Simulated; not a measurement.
Input for the program: R-BHLYP/def2-TZVPPD on CH3F (SMILES CF) with ghost functions. Files ending in .json are basis or fitting sets from the Basis Set Exchange.

Input:
```yaml
crystal:
  periodic: [false, false, false]
  atoms:
    - {symbol: C, position_ang: [-0.42566742, 0.74093078, 3.85549680]}
    - {symbol: F, position_ang: [-0.04908617, -0.48777834, 3.32002541]}
    - {symbol: H, position_ang: [-1.39681214, 1.01744077, 3.44455845]}
    - {symbol: H, position_ang: [-0.48646739, 0.64253638, 4.93954254]}
    - {symbol: H, position_ang: [0.32388636, 1.48429938, 3.58345926]}
basis:
  gaussian:
    orbitals: def2-TZVPPD.json
    ghost_atoms:
      - {symbol: Si, position_ang: [0.12859651, -0.11517574, 0.19653468]}
      - {symbol: H, position_ang: [0.47176160, -1.52352107, 0.48203356]}
      - {symbol: H, position_ang: [-1.24484987, 0.18356929, 0.65977926]}
      - {symbol: H, position_ang: [0.19705063, 0.11724844, -1.26637512]}
      - {symbol: H, position_ang: [1.08659517, 0.79310306, 0.86536081]}
hamiltonian:
  xc: {name: BHLYP}
scf: {lower_state_search: off}
```

The log:

```
WARN dft: RAYON_NUM_THREADS=1 ignored (pool sized by the plan → 1); use --threads N
Functional definition: BHLYP
these checks for a lower state are left out or cut short: stability, starts, cluster_reference, orbital_swaps, neighbouring_geometries, increment
integrals: 0.14 GiB planned
1135 factors; their error is unknown
mean field: 1.24 GiB planned
mean field evaluation 1: about -3801.2127 eV, gradient 2.7e1 eV
mean field evaluation 2: about -3801.7297 eV, gradient 2.3e1 eV
mean field evaluation 4: about -3802.5181 eV, gradient 1.1e0 eV
mean field evaluation 8: about -3802.5313 eV, gradient 4.0e-1 eV
mean field evaluation 16: about -3802.5315 eV, gradient 4.3e-6 eV
mean field -3802.53145121 eV, -139.7404533836 hartree, gradient 4.3e-6 eV, S^2 0.000000; 0 other end points of the search recorded, 0 dependent functions left out
reference -3802.53158439 eV, -139.7404582777 hartree; 9, 9 occupied and 235, 235 virtual orbitals, 1135 factors
Total energy: -3802.53158439 eV, -139.7404582777 hartree
Checks for a lower state left out: stability, starts, cluster_reference, orbital_swaps, neighbouring_geometries, increment
```

The run converged.

Cost: very roughly 4 core-seconds.
